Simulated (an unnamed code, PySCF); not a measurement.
Wanted: the gas-phase enthalpy of formation of C#C[SiH3] at 298 K. Reaction (SMILES): C#C[SiH3] [ethynylsilane] + C (CH4) → C#C (C2H2) + C[SiH3]; bond separation energy.

Geometries: B3LYP-D3(BJ)/def2-TZVP minima from the unnamed code. Correlated levels leave the core frozen unless marked. Open shells are spin-unrestricted. Spin-orbit coupling is left out. No relativistic terms. CBS(X,Y): correlation extrapolated as X^-3; Hartree-Fock from the larger set. [CCSD(T)-MP2]/basis is that difference in the basis named. Thermal terms are rigid-rotor harmonic-oscillator values from B3LYP-D3(BJ) frequencies (unnamed code or PySCF) at 298.15 K and 1 atm. 1 Eh = 627.5095 kcal/mol. PBE is always shown; the other two functionals were drawn at random. The atomisation route leaves out scalar relativity and anharmonic zero-point terms, the atoms' spin-orbit terms, and in the frozen-core level the core correlation. Atomic data: G2/97 table in ASE, which holds older values for B and Si.

Tabulated enthalpies of formation of the partners: C#C (C2H2) 54.6 kcal/mol, ATcT 1.112; C (CH4) -17.8 kcal/mol, ATcT 1.112; C[SiH3] -7.0 kcal/mol, G2/97 table. G2/97 and CRC values are older and not checked against later work.

```tsv
level	computed ΔH of the reaction (kcal/mol)	ΔHf by atomisation and measured atoms (kcal/mol)
PBE/def2-TZVPD (unnamed code)	10.0	51.8
wB97M-V/def2-TZVPD (unnamed code)	9.3	55.9
wB97X-V/def2-TZVPD (unnamed code)	9.5	56.5
RI-MP2/CBS(cc-pV(T+d)Z,cc-pV(Q+d)Z)+[CCSD(T)-MP2]/cc-pV(T+d)Z (unnamed code)	9.9	55.3
```

Derive ΔHf from the reaction at each level, and compare how far the levels part by the two routes.


The partners sum to 65.4 kcal/mol (products minus other reactants), so ΔHf = (65.4 - ΔH):
- PBE/def2-TZVPD: 55.4
- wB97M-V/def2-TZVPD: 56.1
- wB97X-V/def2-TZVPD: 55.9
- RI-MP2/CBS(cc-pV(T+d)Z,cc-pV(Q+d)Z)+[CCSD(T)-MP2]/cc-pV(T+d)Z: 55.5
All levels span 0.7 kcal/mol by the reaction and 4.7 by atomisation; without PBE they span 0.6 and 1.2. The target has no sound value in the tables used.
